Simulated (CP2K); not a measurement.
# PBE/TZV2P-MOLOPT-PBE-GTH (core potential) run of C3H4F2 (SMILES F/C=C\CF)

Aim: the energy change on altering one bond length of C3H4F2 at PBE/TZV2P-MOLOPT-PBE-GTH (core potential), from 2 runs. 

The calculation is run with CP2K 2026.2.

### Step 1. The structure to begin with

C3H4F2: 9 atoms, total charge 0, spin state singlet. As SMILES, `F/C=C\CF`. The coordinates come from a PBE0-D4/def2-TZVP relaxation. This is one conformer, not always the lowest.

Bond lengths: F1–C2 1.336 Å, C2–C3 1.320 Å, C3–C4 1.485 Å, C4–F5 1.387 Å, C2–H6 1.084 Å, C3–H7 1.084 Å, C4–H8 1.095 Å, C4–H9 1.091 Å. Some angles: F1–C2–C3 122.6°, C2–C3–C4 124.9°, C3–C4–F5 109.9°, F1–C2–H6 112.2°, C3–C2–H6 125.2°, C2–C3–H7 117.2°, C4–C3–H7 117.9°, C3–C4–H8 111.0°, C3–C4–H9 111.5°, F5–C4–H8 107.0°.

### Step 2. A single-point energy at PBE/TZV2P-MOLOPT-PBE-GTH (core potential)

File gas.inp:

```
&GLOBAL
 PROJECT gas
 RUN_TYPE ENERGY
 PRINT_LEVEL MEDIUM
&END
&FORCE_EVAL
 METHOD Quickstep
 &DFT
  BASIS_SET_FILE_NAME BASIS_MOLOPT_UZH
  POTENTIAL_FILE_NAME POTENTIAL_UZH
  &QS
   METHOD GPW
   EPS_DEFAULT 1.0E-10
  &END
  &MGRID
   CUTOFF 400
   REL_CUTOFF 50
   NGRIDS 4
  &END
  &POISSON
   PERIODIC NONE
   POISSON_SOLVER MULTIPOLE
  &END
  &SCF
   SCF_GUESS ATOMIC
   EPS_SCF 1.0E-06
   MAX_SCF 100
   ADDED_MOS 5
   &DIAGONALIZATION
    ALGORITHM STANDARD
   &END
   &MIXING
    METHOD BROYDEN_MIXING
    ALPHA 0.3
    NBUFFER 8
   &END
  &END
  &XC
   &XC_FUNCTIONAL PBE
   &END
  &END
  &PRINT
   &MOMENTS
    PERIODIC F
    REFERENCE COM
    MAX_MOMENT 1
   &END
   &MO ON
    ENERGIES T
    OCCUPATION_NUMBERS T
    NDIGITS 6
    &EACH
     QS_SCF 0
    &END
    ADD_LAST NUMERIC
   &END
   &HIRSHFELD OFF
   &END
  &END
 &END
 &SUBSYS
  &CELL
   ABC 10.4 8.9 10.9
   PERIODIC NONE
  &END
  &COORD
   F      3.486050     5.218450     4.892900
   C      4.500550     4.438450     4.508300
   C      5.527250     4.166850     5.292800
   C      5.696850     4.677450     6.676500
   F      6.913950     5.333650     6.790800
   H      4.368450     4.063550     3.500200
   H      6.299750     3.520950     4.891500
   H      5.707150     3.855550     7.399800
   H      4.904750     5.379050     6.944000
  &END
  &KIND F
   BASIS_SET TZV2P-MOLOPT-PBE-GTH-q7
   POTENTIAL GTH-PBE-q7
  &END
  &KIND C
   BASIS_SET TZV2P-MOLOPT-PBE-GTH-q4
   POTENTIAL GTH-PBE-q4
  &END
  &KIND H
   BASIS_SET TZV2P-MOLOPT-PBE-GTH-q1
   POTENTIAL GTH-PBE-q1
  &END
 &END
&END
```

Command:

```console
$ OMP_NUM_THREADS=1 cp2k.psmp -i gas.inp > gas.out 2>&1
```

Output:

```text
CP2K| version string:                                       CP2K version 2026.2
[...]
 GLOBAL| Method name                                                        CP2K
[...]
 GLOBAL| Run type                                                         ENERGY
[...]
 DFT| Spin restricted Kohn-Sham (RKS) calculation                            RKS
 DFT| Multiplicity                                                             1
[...]
 DFT| Charge                                                                   0
[...]
 FUNCTIONAL| PBE:
 QS| Method:                                                                 GPW
[...]
 QS| Density cutoff [a.u.]:                                                200.0
[...]
 QS| Relative density cutoff [a.u.]:                                        25.0
[...]
                             - Atoms:                                          9
[...]
                             - Spherical basis functions:                    201
[...]
 Number of electrons:                                                         30
[...]
     1 NoMix/Diag. 0.30E+00    1.1     0.73075654       -67.6250536917 -6.76E+01
[...]
    23 Broy./Diag. 0.30E+00    1.4     0.00000066       -67.8941874981  6.68E-07
  *** SCF run converged in    23 steps ***
[...]
  Overlap energy of the core charge distribution:               0.00000258403472
  Self energy of the core charge distribution:               -174.32692102338521
  Core Hamiltonian energy:                                     50.81432093694462
  Hartree energy:                                              71.59262362846327
  Exchange-correlation energy:                                -15.97421362418179
  Total energy:                                               -67.89418749812438
[...]
                     Mulliken Population Analysis
 #  Atom  Element  Kind  Atomic population                           Net charge
       1     F        1          7.286773                             -0.286773
       2     C        2          3.748673                              0.251327
       3     C        2          3.830395                              0.169605
       4     C        2          3.658945                              0.341055
       5     F        1          7.311912                             -0.311912
       6     H        3          1.016938                             -0.016938
       7     H        3          1.091116                             -0.091116
       8     H        3          1.024762                             -0.024762
       9     H        3          1.030486                             -0.030486
 # Total charge                             30.000000                 -0.000000
[...]
  Dipole moment [Debye]
    X= -0.6837557E+00 Y= -0.1568191E+01 Z= -0.6856339E+00  Total=      1.8430511
 ENERGY| Total FORCE_EVAL ( QS ) energy [hartree]            -67.894187498124381
[...]
```

It took 34 s on 1 thread of Arm Neoverse V1, shared host; peak memory 1.3 GiB.

### Step 3. The distorted shape

File gas.inp:

```
&GLOBAL
   PROJECT gas
   RUN_TYPE ENERGY
   PRINT_LEVEL MEDIUM
&END GLOBAL

&FORCE_EVAL
   METHOD QUICKSTEP
   &DFT
      BASIS_SET_FILE_NAME BASIS_MOLOPT_UZH
      POTENTIAL_FILE_NAME POTENTIAL_UZH
      ! Quickstep
      &QS
         METHOD GPW
         EPS_DEFAULT 1.0E-10
      &END QS
      ! plane-wave cutoff in Ry
      &MGRID
         CUTOFF 400
         REL_CUTOFF 50
         NGRIDS 4
      &END MGRID
      &POISSON
         PERIODIC NONE
         POISSON_SOLVER MULTIPOLE
      &END POISSON
      ! self-consistent field
      &SCF
         SCF_GUESS ATOMIC
         EPS_SCF 1.0E-06
         MAX_SCF 40
         &OT
            MINIMIZER DIIS
            PRECONDITIONER FULL_ALL
         &END OT
         &OUTER_SCF
            EPS_SCF 1.0E-06
            MAX_SCF 5
         &END OUTER_SCF
      &END SCF
      &XC
         &XC_FUNCTIONAL PBE
         &END XC_FUNCTIONAL
      &END XC
      ! extra output
      &PRINT
         &MOMENTS
            PERIODIC F
            REFERENCE COM
            MAX_MOMENT 1
         &END MOMENTS
         &MO_CUBES
            NLUMO 3
            NHOMO -1
            WRITE_CUBE F
         &END MO_CUBES
         &HIRSHFELD OFF
         &END HIRSHFELD
      &END PRINT
   &END DFT
   &SUBSYS
      &CELL
         ABC 11.2 9.3 10.9
         PERIODIC NONE
      &END CELL
      &COORD
         F     -2.582881     1.320185    -0.456527
         C     -0.756800    -0.083800    -1.148800
         C      0.269900    -0.355400    -0.364300
         C      0.439500     0.155200     1.019400
         F      1.656600     0.811400     1.133700
         H     -0.888900    -0.458700    -2.156900
         H      1.042400    -1.001300    -0.765600
         H      0.449800    -0.666700     1.742700
         H     -0.352600     0.856800     1.286900
      &END COORD
      &TOPOLOGY
         &CENTER_COORDINATES
         &END CENTER_COORDINATES
      &END TOPOLOGY
      &KIND F
         BASIS_SET TZV2P-MOLOPT-PBE-GTH-q7
         POTENTIAL GTH-PBE-q7
      &END KIND
      &KIND C
         BASIS_SET TZV2P-MOLOPT-PBE-GTH-q4
         POTENTIAL GTH-PBE-q4
      &END KIND
      &KIND H
         BASIS_SET TZV2P-MOLOPT-PBE-GTH-q1
         POTENTIAL GTH-PBE-q1
      &END KIND
   &END SUBSYS
&END FORCE_EVAL
```

Command:

```console
$ OMP_NUM_THREADS=1 cp2k.psmp gas.inp > gas.out
```

Output (excerpt; [...] marks lines left out):

```text
CP2K| version string:                                       CP2K version 2026.2
[...]
 GLOBAL| Method name                                                        CP2K
[...]
 GLOBAL| Run type                                                         ENERGY
[...]
 DFT| Spin restricted Kohn-Sham (RKS) calculation                            RKS
 DFT| Multiplicity                                                             1
[...]
 DFT| Charge                                                                   0
[...]
 FUNCTIONAL| PBE:
 QS| Method:                                                                 GPW
[...]
 QS| Density cutoff [a.u.]:                                                200.0
[...]
 QS| Relative density cutoff [a.u.]:                                        25.0
[...]
                             - Atoms:                                          9
[...]
                             - Spherical basis functions:                    201
[...]
 Number of electrons:                                                         30
[...]
     1 OT DIIS     0.15E+00    1.5     0.12855644       -64.5893041683 -6.46E+01
[...]
     4 OT DIIS     0.15E+00    1.6     0.00000071       -67.7520833440 -1.22E-09
  *** SCF run converged in     4 steps ***
[...]
  Overlap energy of the core charge distribution:               0.00000258069034
  Self energy of the core charge distribution:               -174.32692102338521
  Core Hamiltonian energy:                                     50.20216420146878
  Hartree energy:                                              72.12609627456614
  Exchange-correlation energy:                                -15.75342537729460
  Total energy:                                               -67.75208334395455
[...]
                     Mulliken Population Analysis
 #  Atom  Element  Kind  Atomic population                           Net charge
       1     F        1          7.403603                             -0.403603
       2     C        2          3.849201                              0.150799
       3     C        2          3.839981                              0.160019
       4     C        2          3.624268                              0.375732
[...]
  Dipole moment [Debye]
    X=  0.3062260E+01 Y= -0.3843844E+01 Z= -0.7897320E+00  Total=      4.9775744
[...]
 HOMO - LUMO gap [eV] :    1.373986
 ENERGY| Total FORCE_EVAL ( QS ) energy [hartree]            -67.752083343954553
[...]
```

It took 72 s on 1 thread of Arm Neoverse V1, shared host; peak memory 0.88 GiB.

### Step 4. Summary of results

Level: PBE/TZV2P-MOLOPT-PBE-GTH (core potential).

| quantity | value |
| --- | --- |
| first shape: total energy | -67.89419 Eh |
| first shape: dipole moment | 1.84 D |
| first shape: HOMO energy | -6.63 eV |
| first shape: LUMO energy | -1.19 eV |
| first shape: HOMO–LUMO gap | 5.44 eV |
| distorted shape: total energy | -67.75208 Eh |
| distorted shape: dipole moment | 4.98 D |
| distorted shape: HOMO energy | -7.13 eV |
| distorted shape: LUMO energy | -5.76 eV |
| distorted shape: HOMO–LUMO gap | 1.37 eV |
| energy change with the F1–C2 bond stretched from 1.336 to 2.405 Å | 3.867 eV |

**Reading.** One bond (distorted shape) is far stretched, which a spin-restricted single reference describes badly; a broken-symmetry solution may lie lower. With the F1–C2 bond stretched from 1.336 to 2.405 Å the energy rises by 3.87 eV (89 kcal/mol). The first shape isn't relaxed at this level, so the change isn't measured from a minimum. A restricted reference can't describe the breaking bond well at this length.
